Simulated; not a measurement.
Born–Oppenheimer molecular dynamics of C₂H₃S (6 atoms, charge 1, multiplicity 1). It goes on from the last frame of an earlier run, with new velocities.

The calculation used an electronic-structure code, RKS revPBE-D4/def2-SVP.

```yaml
ensemble: NVT, Nosé–Hoover chain
time_step: 0.5 fs
steps_asked: 250
set_temperature: 700 K
thermostat: time constant 3 fs, chain length 1
seed: 386400
```

Frames 0.5 fs apart, positions in Å, forces in eV/Å.

Velocities at 75.0 fs (Å/ps):

```
C 0.80 2.57 12.74
C 5.47 -3.00 -5.75
S -2.57 0.07 -1.96
H -10.85 16.44 -16.92
H -3.77 -28.21 -24.83
H 21.68 14.74 20.78
```

```xyz
6
Properties=species:S:1:pos:R:3:forces:R:3 time_fs=75.0 energy_less_start_eV=0.308 T=650
C -0.751 0.311 -0.648 -1.71 0.06 -0.14
C 0.179 -0.038 0.202 -1.36 0.79 -0.65
S 0.887 -0.175 1.636 -0.85 0.89 0.79
H -1.777 -0.217 -0.692 1.30 -0.18 -0.01
H -0.863 1.224 -1.300 0.76 -0.27 0.38
H 1.948 -0.745 1.141 1.86 -1.29 -0.36
6
Properties=species:S:1:pos:R:3:forces:R:3 time_fs=75.5 energy_less_start_eV=0.309 T=612
C -0.750 0.312 -0.641 -1.90 0.04 -0.40
C 0.181 -0.039 0.200 -1.22 0.72 -0.50
S 0.886 -0.175 1.635 -0.71 0.84 0.75
H -1.780 -0.209 -0.700 1.32 -0.21 0.06
H -0.864 1.210 -1.311 0.79 -0.17 0.40
H 1.961 -0.739 1.150 1.71 -1.21 -0.31
6
Properties=species:S:1:pos:R:3:forces:R:3 time_fs=76.0 energy_less_start_eV=0.298 T=602
C -0.751 0.313 -0.635 -2.01 0.02 -0.63
C 0.183 -0.041 0.197 -1.05 0.65 -0.33
S 0.884 -0.175 1.634 -0.46 0.72 0.65
H -1.781 -0.202 -0.708 1.29 -0.27 0.12
H -0.863 1.195 -1.322 0.80 -0.05 0.40
H 1.978 -0.736 1.159 1.43 -1.07 -0.21
6
Properties=species:S:1:pos:R:3:forces:R:3 time_fs=76.5 energy_less_start_eV=0.281 T=607
C -0.751 0.315 -0.630 -2.05 0.03 -0.83
C 0.185 -0.042 0.194 -0.89 0.57 -0.16
S 0.883 -0.174 1.633 -0.12 0.57 0.52
H -1.778 -0.196 -0.716 1.19 -0.34 0.18
H -0.861 1.181 -1.331 0.81 0.07 0.38
H 1.997 -0.736 1.167 1.06 -0.89 -0.09
6
Properties=species:S:1:pos:R:3:forces:R:3 time_fs=77.0 energy_less_start_eV=0.265 T=616
C -0.752 0.316 -0.624 -2.02 0.04 -1.00
C 0.187 -0.043 0.191 -0.72 0.49 0.02
S 0.882 -0.174 1.633 0.26 0.40 0.36
H -1.773 -0.190 -0.723 1.04 -0.43 0.22
H -0.856 1.168 -1.340 0.81 0.20 0.35
H 2.019 -0.738 1.175 0.64 -0.69 0.05
6
Properties=species:S:1:pos:R:3:forces:R:3 time_fs=77.5 energy_less_start_eV=0.255 T=618
C -0.753 0.317 -0.619 -1.93 0.07 -1.15
C 0.189 -0.043 0.188 -0.55 0.42 0.20
S 0.881 -0.174 1.632 0.64 0.22 0.20
H -1.766 -0.186 -0.729 0.83 -0.54 0.25
H -0.849 1.155 -1.347 0.79 0.32 0.32
H 2.042 -0.742 1.183 0.21 -0.49 0.17
6
Properties=species:S:1:pos:R:3:forces:R:3 time_fs=78.0 energy_less_start_eV=0.253 T=608
C -0.755 0.318 -0.614 -1.76 0.11 -1.26
C 0.190 -0.044 0.185 -0.40 0.35 0.37
S 0.879 -0.174 1.631 1.00 0.07 0.06
H -1.756 -0.183 -0.735 0.58 -0.66 0.27
H -0.841 1.143 -1.353 0.78 0.44 0.28
H 2.065 -0.746 1.191 -0.19 -0.30 0.28
6
Properties=species:S:1:pos:R:3:forces:R:3 time_fs=78.5 energy_less_start_eV=0.260 T=587
C -0.757 0.319 -0.609 -1.55 0.18 -1.34
C 0.192 -0.045 0.182 -0.26 0.28 0.53
S 0.878 -0.173 1.631 1.31 -0.07 -0.06
H -1.745 -0.182 -0.740 0.29 -0.79 0.27
H -0.831 1.132 -1.359 0.75 0.54 0.24
H 2.087 -0.752 1.199 -0.55 -0.14 0.36
6
Properties=species:S:1:pos:R:3:forces:R:3 time_fs=79.0 energy_less_start_eV=0.273 T=558
C -0.760 0.321 -0.605 -1.29 0.25 -1.41
C 0.193 -0.045 0.180 -0.13 0.22 0.67
S 0.877 -0.173 1.630 1.57 -0.18 -0.15
H -1.734 -0.182 -0.744 0.00 -0.92 0.26
H -0.819 1.123 -1.364 0.71 0.62 0.21
H 2.108 -0.757 1.209 -0.86 0.00 0.41
6
Properties=species:S:1:pos:R:3:forces:R:3 time_fs=79.5 energy_less_start_eV=0.290 T=528
C -0.762 0.322 -0.601 -1.02 0.34 -1.46
C 0.194 -0.046 0.177 -0.03 0.17 0.80
S 0.876 -0.173 1.629 1.78 -0.27 -0.22
H -1.722 -0.185 -0.748 -0.29 -1.03 0.23
H -0.805 1.115 -1.369 0.67 0.68 0.20
H 2.127 -0.763 1.219 -1.11 0.11 0.44
6
Properties=species:S:1:pos:R:3:forces:R:3 time_fs=80.0 energy_less_start_eV=0.307 T=507
C -0.765 0.323 -0.597 -0.75 0.42 -1.50
C 0.196 -0.046 0.175 0.05 0.12 0.90
S 0.876 -0.173 1.629 1.94 -0.33 -0.26
H -1.711 -0.190 -0.751 -0.54 -1.12 0.20
H -0.790 1.108 -1.373 0.62 0.71 0.20
H 2.144 -0.769 1.231 -1.31 0.20 0.45
6
Properties=species:S:1:pos:R:3:forces:R:3 time_fs=80.5 energy_less_start_eV=0.318 T=502
C -0.768 0.325 -0.594 -0.52 0.48 -1.55
C 0.197 -0.047 0.173 0.11 0.09 0.99
S 0.875 -0.172 1.628 2.04 -0.37 -0.27
H -1.702 -0.198 -0.753 -0.73 -1.17 0.17
H -0.773 1.103 -1.377 0.55 0.70 0.23
H 2.157 -0.774 1.244 -1.46 0.27 0.44
```

Of the whole run (125 fs, mean temperature of the second half 698 K): The conserved energy stayed within 0.65 meV per atom of its start (net change 0.42 meV per atom), so the integration is sound. A run of 0.12 ps of so small a system gives no equilibrium averages. Limits of this set-up: the dipole of an ion depends on the origin.

Run time: 8.2 min on 1 CPU thread of a shared host.
